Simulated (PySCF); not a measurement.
Gas-phase reaction: 5 SiH2 + 2 CH4 + 2 C4H6 (cyclic) = 5 vinylsilane

Energies from PySCF (xtb for GFN2), thermal terms from the rigid-rotor harmonic-oscillator model, ideal gas at 1 bar. † marks an energy on the PBE0/def2-TZVP geometry and frequencies; other levels use their own. CCSD(T) freezes the core. 6-31G* has spherical d functions here. All species are closed-shell singlets. B3LYP is the form with VWN-RPA correlation. CCSD(T) isn't extrapolated to the basis-set limit; its ΔH°(298 K) is -967.4 kJ in def2-SVP and -1030.7 kJ in def2-TZVPP. The harmonic model lacks anharmonicity and excited electronic states, which grow with temperature; levels with a mode under 35 cm⁻¹ are left out. Internal rotation in vinylsilane is treated as a harmonic vibration of one conformer, which makes the entropy rough.

ΔH° and ΔS° at 298 K: B3LYP/6-31G* -963 kJ, -504 J/K; B3LYP/def2-TZVP† -1023 kJ, -501 J/K; CCSD(T)/def2-SVP† -967 kJ, -501 J/K; CCSD(T)/def2-TZVPP† -1031 kJ, -501 J/K; GFN2-xTB -756 kJ, -464 J/K; HF/6-31G* -963 kJ, -512 J/K.

With the heat capacities included, give log10 K (1 bar) at 500, 1000, 1600, 2000, 2500 K from B3LYP/6-31G*, B3LYP/def2-TZVP†, CCSD(T)/def2-SVP†, CCSD(T)/def2-TZVPP†, GFN2-xTB, HF/6-31G*.


```csv
T (K),B3LYP/6-31G*,B3LYP/def2-TZVP†,CCSD(T)/def2-SVP†,CCSD(T)/def2-TZVPP†,GFN2-xTB,HF/6-31G*
500,74.4,80.9,75.0,81.6,55.1,73.9
1000,25.1,28.4,25.5,28.8,16.9,24.5
1600,7.3,9.5,7.6,9.7,3.5,6.7
2000,1.7,3.4,1.9,3.6,-0.8,1.0
2500,-2.7,-1.3,-2.5,-1.1,-4.0,-3.3
```
